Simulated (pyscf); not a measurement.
## Elimination: `[OH][Si]([OH])([OH])[O][C]([F])([F])[F]` → `[O]=[C]([F])[F]` + `[OH][Si]([OH])([OH])[F]`

Gas phase, singlet surface, charge 0. Bonds broken: C2–F4, O5–Si6. Bonds formed: F4–Si6. PySCF, gas phase, ωB97X-D3(BJ)/def2-SVP geometries.

Transition state (Å):

```xyz
12

F     -1.3110    -2.3999     0.7387
C     -1.7431    -1.2161     0.3532
F     -3.0595    -1.1979     0.4361
F     -1.3076    -0.2847     1.5322
O     -1.1780    -0.6343    -0.6097
Si    -0.3042     0.8941     0.3762
O      1.1493     0.2791    -0.0571
O     -1.2666     1.9171    -0.4834
O      0.1110     1.8175     1.6727
H      1.0997    -0.4460    -0.6888
H     -1.7432     1.5077    -1.2138
H     -0.4784     2.5605     1.8374
```

One imaginary mode, 294i cm⁻¹; descent along it reached the two sides named, in the forms told below.

```tsv
bond	change	reactant side (Å)	saddle	product side
C2–F4	breaks	1.355	1.564	2.562
O5–Si6	breaks	1.706	2.018	3.0
F4–Si6	forms	3.0	1.932	1.640
```

Electronic energies relative to the reactant's lowest minimum found (kcal/mol):

```json
[
 {"level": "ωB97X-D3(BJ)/def2-TZVP", "barrier": "33.8", "reaction energy": "+1.0"},
 {"level": "PBE/def2-TZVP", "barrier": "27.9", "reaction energy": "-5.0"},
 {"level": "r²SCAN/def2-TZVP", "barrier": "30.8", "reaction energy": "+0.1"},
 {"level": "B3LYP-D3(BJ)/def2-TZVP", "barrier": "33.3", "reaction energy": "-2.9"},
 {"level": "PBE0-D3(BJ)/def2-TZVP", "barrier": "33.0", "reaction energy": "+1.4"},
 {"level": "M06-2X/def2-TZVP", "barrier": "36.3", "reaction energy": "+3.1"},
 {"level": "ωB97M-D3(BJ)/def2-TZVP", "barrier": "32.6", "reaction energy": "-0.7"},
 {"level": "HF/def2-TZVP", "barrier": "46.4", "reaction energy": "-3.0"}
]
```

With ωB97M-D3(BJ)/def2-TZVP energies and thermal terms (ideal gas, 1 atm, RRHO with modes under 100 cm⁻¹ raised to 100, one conformer, R ln 2 for chiral ones without a mode under 150 cm⁻¹), in kcal/mol:

```
T (K)   ΔH‡   ΔG‡    ΔH     ΔG
-----  ----  ----  ----  -----
298    32.0  33.7  -2.2  -14.9
600    31.4  35.6  -3.0  -27.5
900    30.8  37.9  -4.1  -39.5
1200   30.2  40.3  -5.3  -51.2
```

On the product side the descent ends in a complex, 4.8 kcal/mol under the separated species and 37.5 kcal/mol under the saddle at ωB97X-D3(BJ)/def2-TZVP. One saddle was located; it need not be the lowest between these sides.
